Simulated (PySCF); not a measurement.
Lewis adducts of Al(CH3)3. All species are isolated molecules in the gas phase. One relaxed conformer stands for each flexible species; it need not be the lowest. Strings in code marks are SMILES.

The numbers are results of M06-2X/def2-TZVP // PBE0-D3(BJ)/def2-SVP in PySCF 2.14.0, not measurements. All candidates: neutral, multiplicity 1. Excitations are Tamm–Dancoff values on a coarser integration grid. The basis has no diffuse functions, so Rydberg states are missing or too high.

```
Property                Value
-------------------  --------
HOMO–LUMO gap        12.25 eV
S1 excitation (TDA)   7.20 eV
dipole moment          4.02 D
```

Name which member has these values.
A) `CC#N`
B) [Al(CH3)3(CH3CN)]
C) [Al(CH3)3(N(CH3)3)]
D) `c1ccncc1`

A, `CC#N`. The others give `c1ccncc1`: 8.77 eV, 4.96 eV, 2.22 D; [Al(CH3)3(CH3CN)]: 7.98 eV, 5.71 eV, 8.06 D; [Al(CH3)3(N(CH3)3)]: 9.14 eV, 6.83 eV, 4.76 D
